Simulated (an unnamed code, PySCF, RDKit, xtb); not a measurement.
# Which structure has the formula C2H4Cl?

Task: start from the formula C2H4Cl (odd number of electrons), draw up candidate structures, narrow them down in stages, and characterise the one that lies lowest at 600 K.

The funnel: GFN2-xTB relaxations, single points with a density functional, relaxations at PBE0-D3(BJ)/pcseg-1, harmonic vibrations, and a last energy at a higher level. All values are calculated.

3 further runs of the same task are left out: 3 set aside as unsound or not needed.

## 1. Possible bonding patterns

All bonding patterns within simple valence rules are listed by program: one Lewis structure each, at most two rings and one unusual centre or charged pair. O–O, O–halogen and N–halogen bonds and N–N–N chains are not drawn. That gives 2 candidates.

```tsv
label	SMILES	spin
c848	C[CH]Cl	doublet
c988	[CH2]CCl	doublet
```

Candidates are built by distance geometry, with a force field where one applies, in up to four conformers (letters a to d). 5 starts with atoms placed at random are added, to find patterns that the rules miss.

Q: Predict the outcome of this search (final energies at CCSD(T)/def2-SVP + MP2/def2-TZVPP - MP2/def2-SVP).

| quantity | value |
| --- | --- |
| lowest structure found | C[CH]Cl, doublet, C1 |
| next finalist | [CH2]CCl, doublet, 5.2 kcal/mol higher in G |
| share at equilibrium, among the finalists | 98.8 % |
| harmonic wavenumbers, lowest and highest (PBE0-D3(BJ)/pcseg-1) | 150 and 3252 cm⁻¹ |
| rotational constants, same geometry | 1.421, 0.1834, 0.1677 cm⁻¹ |
| dipole moment (PBE0/def2-TZVPD) | 1.61 D |
| HOMO energy (highest over α and β) (PBE0/def2-TZVPD) | -5.90 eV |
| LUMO energy (lowest over α and β) (PBE0/def2-TZVPD) | -1.49 eV |
| lowest excitation (TD-B3LYP/def2-SVPD) | 4.71 eV (f = 0.001) |
| strongest of the states computed, same level | 6.09 eV (f = 0.066) |
| vertical ionisation energy (to the singlet cation) | 8.23 eV |
| vertical electron affinity | -0.37 eV (unbound: the value depends on the basis) |
| vertical quartet less doublet | +7.08 eV |

`C[CH]Cl` comes out lowest. The margin of 5.2 kcal/mol over the next finalist is beyond the usual error of the last level; it says nothing of structures that weren't ranked. GFN2-xTB, HF/STO-3G, r2SCAN-D4/def2-SVP, PBE0-D3(BJ)/pcseg-1, HF/def2-SVP and MP2/def2-SVP already put its bonding pattern lowest among the structures in one piece. A large T1 diagnostic among the finalists warns that one reference determinant may not suffice. It concerns: the finalist [CH2][Cl][CH2] ‡ (doublet). The stability test raises a flag; for an open shell a flag towards a general spinor solution can be the free rotation of the spin. Lowest found is not proven lowest: the search is finite, and each finalist counts with one conformer. Patterns outside the rules of the enumeration were met only by chance.

‡ marks the bonded skeleton alone, with all bonds drawn single: no Lewis structure was assigned that passes a check against the bond lengths.
